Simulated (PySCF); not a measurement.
Isomers of C6H5NO2, one GFN2-xTB conformer each. Single-point energies are computed at PBE0/pcSseg-1 (PySCF, gas phase, no added dispersion term), electronic only.

```csv
SMILES,GFN2-xTB relative energy (kJ/mol)
O=COc1ccncc1,20.6
O=[N+]([O-])c1ccccc1,264.9
O=C(O)c1ccncc1,0.0
CC1=COC(=O)[C@@H]1C#N,95.1
N#CC1C(=O)CCC1=O,119.7
```

Conformers: `[O:1]=[CH:2][O:3][c:4]1[cH:5][cH:6][n:7][cH:8][cH:9]1` with O1–C2–O3–C4 0°, C2–O3–C4–C5 174°; `[O:1]=[C:2]([OH:3])[c:4]1[cH:5][cH:6][n:7][cH:8][cH:9]1` with O1–C2–O3–H 0°, O1–C2–C4–C5 180°; `[N:1]#[C:2][CH:3]1[C:4](=[O:5])[CH2:6][CH2:7][C:8]1=[O:9]` with C2–C3–C4–O5 89°, C3–C4–C6–C7 -15°, C4–C6–C7–C8 1°, C6–C7–C8–O9 -166°.

What does PBE0/pcSseg-1 give for the same structures?

```tsv
SMILES	PBE0/pcSseg-1 E (Eh)	PBE0/pcSseg-1 (kJ/mol)	GFN2-xTB (kJ/mol)	point group
O=C(O)c1ccncc1	-436.32442	0.0	0.0	Cs
O=COc1ccncc1	-436.29807	69.2	20.6	near Cs
N#CC1C(=O)CCC1=O	-436.27422	131.8	119.7	Cs
CC1=COC(=O)[C@@H]1C#N	-436.27201	137.6	95.1	C1
O=[N+]([O-])c1ccccc1	-436.21737	281.1	264.9	C2v
```

Both levels put the same isomer lowest; measured from each level's own lowest isomer, the values differ by up to 48.6 kJ/mol (O=COc1ccncc1: 20.6 against 69.2). As drawn, the lowest has an O–H bond, which the highest lacks; the highest has an N–O linkage, which the lowest lacks. Neighbours about 10 kJ/mol apart or less (N#CC1C(=O)CCC1=O and CC1=COC(=O)[C@@H]1C#N) can change places with a better method, another conformer or zero-point energy.

Which frontier levels, dipoles and rotational constants go with these structures?

| SMILES | HOMO (eV, PBE0/pcSseg-1) | LUMO (eV) | dipole (D) | A, B, C (MHz) |
| --- | --- | --- | --- | --- |
| O=C(O)c1ccncc1 | -7.72 | -2.02 | 1.93 | 4078, 1231, 945.7 |
| O=COc1ccncc1 | -7.62 | -1.25 | 2.31 | 4494, 1168, 928.0 |
| N#CC1C(=O)CCC1=O | -7.91 | -2.15 | 4.03 | 2011, 1777, 1216 |
| CC1=COC(=O)[C@@H]1C#N | -7.78 | -1.27 | 5.54 | 2126, 1858, 1100 |
| O=[N+]([O-])c1ccccc1 | -8.22 | -2.56 | 4.64 | 4033, 1310, 989.1 |

Cost: 5 timed runs behind this (PBE0/pcSseg-1 NMR shielding; inputs of 14 atoms) needed 19 to 49 s of wall time each (median 25 s), on one thread of Intel Xeon at 2.5 GHz (where recorded). Some hosts were shared with other jobs, which can slow a run.
